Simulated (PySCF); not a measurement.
One of the candidates below gave these computed data.

All candidates are C5H9N.

| technique | computed result |
| --- | --- |
| XPS | C1s 291.0 (×3), C1s 291.6, C1s 292.7, N1s 405.9 eV [ΔSCF SCAN, pcX-2 on the ionised atom, pcseg-1 elsewhere, spin-free X2C] |
| Triplet | lowest triplet excitation (Tamm–Dancoff): 6.10 eV [TDA wB97X-D/def2-SVPD] |
| Rotational structure | rotational constants A, B, C: 4.542, 2.987, 2.987 GHz [GFN2-xTB] |
| UV, first state | lowest singlet excitation: 8.14 eV (152 nm, f = 0.000) [TDDFT wB97X-D/def2-SVPD] |
| Polarisability | 64.9 au [wB97X-D/def2-SVPD] |
| Dipole | 4.04 D [wB97X-D/def2-SVPD] |

The electronic properties come from PySCF, for the isolated species, density fitting. Levels stand in brackets. Isolated species at its GFN2-xTB geometry, gas phase.

**Question.** Which candidate is it?
A. `[H]/N=C/C/C=C/C`
B. `C/C=C/N=C/C`
C. `C[C@H]1C=NCC1`
D. `C=CN1CCC1`
E. `[C-]#[N+]C(C)(C)C`

**Answer.** E. It is `[C-]#[N+]C(C)(C)C`. Numbering: `[C-:1]#[N+:2][C:3]([CH3:4])([CH3:5])[CH3:6]`. The core levels belong to: C1s 291.0 eV, methyl carbon [C4/C5/C6]; C1s 291.6 eV, isocyanide carbon [C1]; C1s 292.7 eV, sp3 carbon bound to nitrogen [C3]; N1s 405.9 eV, isocyanide nitrogen [N2]. The hole state at 291.6 eV has ⟨S²⟩ = 0.84 against 0.75, so that value is less sure. The optimised geometry has point group C3v and is a prolate symmetric top.

The others, at the same levels:
- `C[C@H]1C=NCC1` fails: its computed lowest singlet excitation is 5.43 eV (228 nm, f = 0.002) (against 8.14 eV), lowest triplet excitation (Tamm–Dancoff) is 4.66 eV (against 6.10 eV) and static isotropic polarisability is 63.1 au (against 64.9 au).
- `C/C=C/N=C/C` fails: its computed core binding energies are C1s 289.8, C1s 290.6, C1s 290.6, C1s 290.7, C1s 290.9, N1s 404.4 eV, lowest singlet excitation is 4.78 eV (259 nm, f = 0.000) (against 8.14 eV) and lowest triplet excitation (Tamm–Dancoff) is 3.44 eV (against 6.10 eV).
- `C=CN1CCC1` fails: its computed lowest singlet excitation is 5.74 eV (216 nm, f = 0.093) (against 8.14 eV), lowest triplet excitation (Tamm–Dancoff) is 4.09 eV (against 6.10 eV) and static isotropic polarisability is 68.9 au (against 64.9 au).
- `[H]/N=C/C/C=C/C` fails: its computed core binding energies are C1s 290.1, C1s 290.2, C1s 290.7, C1s 290.7, C1s 291.8, N1s 404.3 eV, rotational constant A is 13.806 GHz (against 4.542 GHz) and smallest rotational constant is 1.368 GHz (against 2.987 GHz).

Each candidate is one conformer, not necessarily the lowest. The conformers computed, where there is a choice (atom-mapped SMILES and torsion angles):
- `[CH3:1]/[CH:2]=[CH:3]/[N:4]=[CH:5]/[CH3:6]`: C2–C3–N4–C5 180°
- `[CH2:1]=[CH:2][N:3]1[CH2:4][CH2:5][CH2:6]1`: C1–C2–N3–C4 24°
- `[H]/[N:6]=[CH:5]/[CH2:4]/[CH:3]=[CH:2]/[CH3:1]`: C2–C3–C4–C5 111°, C3–C4–C5–N6 118°

The conformers of `C[C@H]1C=NCC1` aren't listed.

Run times: 8 timed runs behind this (inputs of 15 atoms) needed 27 to 85 s of wall time each (median 35 s), on one thread of Arm Neoverse N1 (where recorded). Some hosts were shared with other jobs.
